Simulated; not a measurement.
**What a trial cell of Li₃Zn relaxes into**

Method: DFT PBE, scalar-relativistic, plane waves, PAW. Cutoff 420 eV, Γ-centred k mesh, Gaussian smearing, no spin polarisation in the final step.

The start puts Li₃Zn on the sites of a reported K3N cell (P6_3/mcm, No. 193), with Zn in place of N, Li in place of K, at a guessed volume.

```
Li Zn
1.0
     5.60499    0.00000    0.00000
    -2.80250    4.85407    0.00000
     0.00000    0.00000    5.45693
Li Zn
6 2
Direct
  0.26000 0.00000 0.25000
  0.26000 0.26000 0.75000
  0.00000 0.26000 0.25000
  0.74000 0.00000 0.75000
  0.74000 0.74000 0.25000
  0.00000 0.74000 0.75000
  0.00000 0.00000 0.00000
  0.00000 0.00000 0.50000
```

Steps on the 6×6×4 mesh (8 atoms). 8 of 8 steps are shown, and the free energy counts from the last. Trial steps that were taken back and renewals of the plane-wave basis can be among the rows.

```csv
step,ΔF (meV/atom),V (Å³/atom),P (GPa),largest force component (eV/Å)
1,1105.7,18.56,20.73,4.707
2,627.0,17.69,13.88,3.162
3,257.4,18.19,6.33,1.674
4,78.5,18.40,2.20,0.727
5,15.2,18.38,-0.23,0.177
6,4.4,17.73,-0.28,0.080
7,-0.2,17.00,-0.04,0.018
8,0.0,17.00,-0.05,0.018
```

Steps on the 12×12×8 mesh (8 atoms). 4 of 5 steps are shown, and the free energy counts from the last.

| step | ΔF (meV/atom) | V (Å³/atom) | P (GPa) | largest force component (eV/Å) |
| --- | --- | --- | --- | --- |
| 1 | 2.7 | 17.00 | -0.14 | 0.030 |
| 2 | 0.4 | 16.92 | -0.04 | 0.009 |
| 3 | 0.1 | 16.91 | 0.02 | 0.007 |
| 5 | 0.0 | 16.92 | 0.00 | 0.000 |

A final relaxation ran on a 12×12×8 mesh. The relaxed crystal, P6_3/mcm (No. 193):

Space group P6_3/mcm (No. 193). a = 5.457 Å, b = 5.457 Å, c = 5.250 Å, α = 90.00°, β = 90.00°, γ = 120.00°
| atom | site | symmetry | x | y | z |
| --- | --- | --- | --- | --- | --- |
| Li | 6g | m2m | 0.4368 | 0.0000 | 0.2500 |
| Zn | 2b | -3.m | 0.0000 | 0.0000 | 0.0000 |

For Li₃Zn, the volume per atom is 16.92 Å³. The density is 2.11 g/cm³. The energy over the elements is -0.07 eV/atom and the gap on the 12×12×8 mesh is 0 eV (a metal).

Energies over the elements count from the elements' standard structures at the same level, with no empirical corrections.

The final run used a 12×12×8 mesh on its 8-atom cell and 0.10 eV smearing. For metals, differences of a few meV/atom aren't resolved.

A structure relaxed within its symmetry needn't be a true minimum.

Cost: 3 runs of about 2.1 core-minutes in all, on Intel Xeon 6975P-C (Granite Rapids) (shared hosts).